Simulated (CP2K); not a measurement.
# BCl2 (SMILES Cl[B]Cl): UBLYP-D3(BJ)/DZVP-MOLOPT-SR-GTH (core potential)

Aim: the energy change on altering one bond length of BCl2 at UBLYP-D3(BJ)/DZVP-MOLOPT-SR-GTH (core potential), from 2 runs. 

The results are computed with CP2K 2026.2.

## 1. Starting point

The species is BCl2 (3 atoms), meant as a doublet with charge 0. As SMILES, `Cl[B]Cl`. The coordinates come from a PBE0-D4/def2-TZVP relaxation.

Bond lengths: Cl1–B2 1.720 Å, B2–Cl3 1.720 Å. Angles: Cl1–B2–Cl3 125.4°.

## 2. The energy at UBLYP-D3(BJ)/DZVP-MOLOPT-SR-GTH (core potential)

Contents of molecule.xyz:

```xyz
3

Cl     0.371500    -1.525600     0.030000
B     -0.463900    -0.050300    -0.256900
Cl     0.081500     1.511100     0.213700
```

Contents of job.inp:

```
&global
   project_name job
   run_type ENERGY
   print_level MEDIUM
&end

&force_eval
   method QS
   &dft
      basis_set_file_name BASIS_MOLOPT
      potential_file_name GTH_POTENTIALS
      multiplicity 2
      uks T
      &qs
         method GPW
         eps_default 1.0E-10
      &end
      &mgrid
         cutoff 400
         rel_cutoff 50
         ngrids 4
      &end
      &poisson
         periodic NONE
         poisson_solver MULTIPOLE
      &end
      &scf
         scf_guess ATOMIC
         eps_scf 1.0E-06
         max_scf 100
         added_mos 3
         &diagonalization
            algorithm STANDARD
         &end
         &mixing
            method PULAY_MIXING
            alpha 0.4
            nbuffer 8
         &end
      &end
      &xc
         &xc_functional BLYP
         &end
         &vdw_potential
            potential_type PAIR_POTENTIAL
            &pair_potential
               type DFTD3(BJ)
               parameter_file_name dftd3.dat
               reference_functional BLYP
               r_cutoff 15
            &end
         &end
      &end
      &print
         &moments
            periodic F
            reference COM
            max_moment 1
         &end
         &mo ON
            energies T
            occupation_numbers T
            ndigits 6
            &each
               qs_scf 0
            &end
            add_last NUMERIC
         &end
         &hirshfeld OFF
         &end
      &end
   &end
   &subsys
      &cell
         abc 7.8 10 7.5
         periodic NONE
      &end
      &topology
         coord_file_name molecule.xyz
         coord_file_format XYZ
         &center_coordinates
         &end
      &end
      &kind Cl
         basis_set DZVP-MOLOPT-SR-GTH-q7
         potential GTH-BLYP-q7
      &end
      &kind B
         basis_set DZVP-MOLOPT-SR-GTH-q3
         potential GTH-BLYP-q3
      &end
   &end
&end
```

On the command line:

```bash
$ OMP_NUM_THREADS=1 cp2k.psmp -i job.inp -o job.out
```

What it wrote:

```text
CP2K| version string:                                       CP2K version 2026.2
[...]
 GLOBAL| Method name                                                        CP2K
[...]
 GLOBAL| Run type                                                         ENERGY
[...]
 DFT| Spin unrestricted (spin-polarized) Kohn-Sham calculation               UKS
 DFT| Multiplicity                                                             2
[...]
 DFT| Charge                                                                   0
[...]
 FUNCTIONAL| BECKE88:
 FUNCTIONAL| LYP:
[...]
 QS| Method:                                                                 GPW
[...]
 QS| Density cutoff [a.u.]:                                                200.0
[...]
 QS| Relative density cutoff [a.u.]:                                        25.0
[...]
                             - Atoms:                                          3
[...]
                             - Spherical basis functions:                     39
[...]
 Number of electrons:                                                          9
[...]
     1 NoMix/Diag. 0.40E+00    1.0     0.63570275       -32.6965505847 -3.27E+01
[...]
    14 Pulay/Diag. 0.40E+00    1.1     0.00000038       -32.6731156763 -1.23E-06
  *** SCF run converged in    14 steps ***
[...]
  Overlap energy of the core charge distribution:               0.00000046687406
  Self energy of the core charge distribution:                -73.41438278923154
  Core Hamiltonian energy:                                     17.45060732292255
  Hartree energy:                                              30.04704534753722
  Exchange-correlation energy:                                 -6.75057670052468
  Dispersion energy:                                           -0.00580932390932
  Total energy:                                               -32.67311567633170
[...]
  Ideal and single determinant S**2 :                    0.750000       0.752706
[...]
                     Mulliken Population Analysis
 #  Atom  Element  Kind  Atomic population (alpha,beta) Net charge  Spin moment
       1     Cl       1         3.538280     3.477390    -0.015670     0.060891
       2     B        2         1.923335     1.045107     0.031558     0.878228
       3     Cl       1         3.538384     3.477503    -0.015888     0.060881
 # Total charge and spin        9.000000     8.000000    -0.000000     1.000000
[...]
  Dipole moment [Debye]
    X=  0.3564975E+00 Y=  0.2214699E-01 Z=  0.1946436E+00  Total=      0.4067765
 ENERGY| Total FORCE_EVAL ( QS ) energy [hartree]            -32.673115676331697
[...]
```

It took 17 s on 1 thread of Arm Neoverse V1, shared host; peak memory 1.3 GiB.

## 3. The distorted shape at the same level

Contents of run.inp:

```
&GLOBAL
 PROJECT run
 RUN_TYPE ENERGY
 PRINT_LEVEL MEDIUM
&END GLOBAL
&FORCE_EVAL
 METHOD QUICKSTEP
 &DFT
  BASIS_SET_FILE_NAME BASIS_MOLOPT
  POTENTIAL_FILE_NAME GTH_POTENTIALS
  MULTIPLICITY 2
  UNRESTRICTED_KOHN_SHAM T
  &QS
   METHOD GPW
   EPS_DEFAULT 1.0E-10
  &END QS
  &MGRID
   CUTOFF 400
   REL_CUTOFF 50
   NGRIDS 4
  &END MGRID
  &POISSON
   PERIODIC NONE
   POISSON_SOLVER MULTIPOLE
  &END POISSON
  &SCF
   SCF_GUESS ATOMIC
   EPS_SCF 1.0E-06
   MAX_SCF 50
   &OT
    MINIMIZER DIIS
    PRECONDITIONER FULL_SINGLE_INVERSE
   &END OT
   &OUTER_SCF
    EPS_SCF 1.0E-06
    MAX_SCF 10
   &END OUTER_SCF
  &END SCF
  &XC
   &XC_FUNCTIONAL BLYP
   &END XC_FUNCTIONAL
   &VDW_POTENTIAL
    POTENTIAL_TYPE PAIR_POTENTIAL
    &PAIR_POTENTIAL
     TYPE DFTD3(BJ)
     PARAMETER_FILE_NAME dftd3.dat
     REFERENCE_FUNCTIONAL BLYP
     R_CUTOFF 15
    &END PAIR_POTENTIAL
   &END VDW_POTENTIAL
  &END XC
  &PRINT
   &MOMENTS
    PERIODIC F
    REFERENCE COM
    MAX_MOMENT 1
   &END MOMENTS
   &MO_CUBES
    NLUMO 5
    NHOMO -1
    WRITE_CUBE F
   &END MO_CUBES
   &HIRSHFELD OFF
   &END HIRSHFELD
  &END PRINT
 &END DFT
 &SUBSYS
  &CELL
   ABC 7.8 10.8 7.7
   PERIODIC NONE
  &END CELL
  &COORD
   UNIT bohr
   Cl     0.1867314    -4.3581998    -0.3879381
   B     -1.3919458    -1.5702868    -0.9301005
   Cl     0.1540127     2.8555651     0.4038345
  &END COORD
  &TOPOLOGY
   &CENTER_COORDINATES
   &END CENTER_COORDINATES
  &END TOPOLOGY
  &KIND Cl
   BASIS_SET DZVP-MOLOPT-SR-GTH-q7
   POTENTIAL GTH-BLYP-q7
  &END KIND
  &KIND B
   BASIS_SET DZVP-MOLOPT-SR-GTH-q3
   POTENTIAL GTH-BLYP-q3
  &END KIND
 &END SUBSYS
&END FORCE_EVAL
```

On the command line:

```bash
$ OMP_NUM_THREADS=1 cp2k.psmp run.inp > run.out
```

What it wrote:

```text
CP2K| version string:                                       CP2K version 2026.2
[...]
 GLOBAL| Method name                                                        CP2K
[...]
 GLOBAL| Run type                                                         ENERGY
[...]
 DFT| Spin unrestricted (spin-polarized) Kohn-Sham calculation               UKS
 DFT| Multiplicity                                                             2
[...]
 DFT| Charge                                                                   0
[...]
 FUNCTIONAL| BECKE88:
 FUNCTIONAL| LYP:
[...]
 QS| Method:                                                                 GPW
[...]
 QS| Density cutoff [a.u.]:                                                200.0
[...]
 QS| Relative density cutoff [a.u.]:                                        25.0
[...]
                             - Atoms:                                          3
[...]
                             - Spherical basis functions:                     39
[...]
 Number of electrons:                                                          9
[...]
     1 OT DIIS     0.80E-01    1.1     0.08381865       -31.4086425746 -3.14E+01
[...]
    12 OT DIIS     0.80E-01    1.1     0.00000058       -32.5972703911 -2.50E-10
  *** SCF run converged in    12 steps ***
[...]
  Overlap energy of the core charge distribution:               0.00000023355210
  Self energy of the core charge distribution:                -73.41438278923154
  Core Hamiltonian energy:                                     17.06385811581627
  Hartree energy:                                              30.36158195732964
  Exchange-correlation energy:                                 -6.60293586915832
  Dispersion energy:                                           -0.00539203944758
  Total energy:                                               -32.59727039113943
[...]
                     Mulliken Population Analysis
 #  Atom  Element  Kind  Atomic population (alpha,beta) Net charge  Spin moment
       1     Cl       1         3.460149     3.429182     0.110669     0.030967
       2     B        2         1.727333     1.120630     0.152037     0.606703
       3     Cl       1         3.812518     3.450188    -0.262706     0.362330
 # Total charge and spin        9.000000     8.000000    -0.000000     1.000000
[...]
  Dipole moment [Debye]
    X= -0.2457734E+00 Y= -0.3932836E+01 Z= -0.5842476E+00  Total=      3.9835849
[...]
 HOMO - LUMO gap [eV] :    1.460506
 ENERGY| Total FORCE_EVAL ( QS ) energy [hartree]            -32.597270391139432
[...]
```

Wall time 74 s (1 thread of Arm Neoverse V1, shared host); peak memory 0.73 GiB.

## 4. Summary of results

At UBLYP-D3(BJ)/DZVP-MOLOPT-SR-GTH (core potential):

| quantity | value |
| --- | --- |
| first shape: total energy | -32.67312 Eh |
| first shape: dipole moment | 0.41 D |
| first shape: HOMO energy (highest over α and β) | -4.78 eV |
| first shape: LUMO energy (lowest over α and β) | -2.39 eV |
| first shape: dispersion energy | -15.25 kJ/mol |
| first shape: ⟨S²⟩ | 0.753 |
| distorted shape: total energy | -32.59727 Eh |
| distorted shape: dipole moment | 3.98 D |
| distorted shape: HOMO energy (highest over α and β) | -6.36 eV |
| distorted shape: LUMO energy (lowest over α and β) | -4.90 eV |
| distorted shape: dispersion energy | -14.16 kJ/mol |
| distorted shape: ⟨S²⟩ | 0.766 |
| energy change with the B2–Cl3 bond stretched from 1.720 to 2.579 Å | 2.064 eV |

**Reading.** With the B2–Cl3 bond stretched from 1.720 to 2.579 Å the energy rises by 2.06 eV (199 kJ/mol). The first shape isn't relaxed at this level, so the change isn't measured from a minimum.
